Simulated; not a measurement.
Start from `C=C=C(C)OC` and change one atom or group to get `C=C=CC`.

PBE0-D4/def2-TZVP geometries, multiplicity 1. Each molecule was computed in one conformer, which needn't be the lowest.

| property | `C=C=C(C)OC` |
| --- | --- |
| size of the dipole moment (ωB97M-V/def2-TZVPP) / D | 1.54 |
| LUMO energy (PBE/def2-TZVPP) / eV | -0.84 |
| HOMO energy (ωB97M-V/def2-TZVPP) / eV | -8.70 |
| HOMO energy (B3LYP/def2-TZVPP) / eV | -6.30 |
| LUMO energy (ωB97M-V/def2-TZVPP) / eV | 2.31 |
| HOMO–LUMO gap (PBE0/def2-TZVPP) / eV | 6.70 |

What does the change do to each property? (An estimate is asked.)

The program gave:
```csv
property,`C=C=CC`,shift
size of the dipole moment (ωB97M-V/def2-TZVPP) / D,0.43,-1.11
LUMO energy (PBE/def2-TZVPP) / eV,-0.63,0.21
HOMO energy (ωB97M-V/def2-TZVPP) / eV,-9.43,-0.73
HOMO energy (B3LYP/def2-TZVPP) / eV,-7.00,-0.70
LUMO energy (ωB97M-V/def2-TZVPP) / eV,2.35,0.04
HOMO–LUMO gap (PBE0/def2-TZVPP) / eV,7.58,0.88
```

With PBE0 the HOMO falls by 0.72 eV and the LUMO rises by 0.17 eV, so the gap widens by about 0.89 eV. PBE moves the HOMO by -0.76 eV and ωB97M-V by -0.73 eV. Dipoles are sizes alone; their direction can turn.

B3LYP here is the variant with VWN-RPA as its local correlation; programs differ in this.

Positive LUMOs are unbound, so they and the gaps depend on the basis.

Wall times of runs on species here (10 to 14 atoms): PBE0-D4/def2-TZVPP single point (2 runs), 1 to 3.8 s each; B97M-V/def2-TZVPP single point, 2.5 s; wB97M-V/def2-TZVPP single point (2 runs), 4.9 to 10 s each; PBE0-D4/def2-TZVP relaxation (2 runs), 9.5 to 54 s each; PBE0-D4/def2-TZVP vibrational analysis, 53 s. They ran on 4 threads of Intel Xeon Platinum 8488C. The hosts were shared, and the program was a development build.
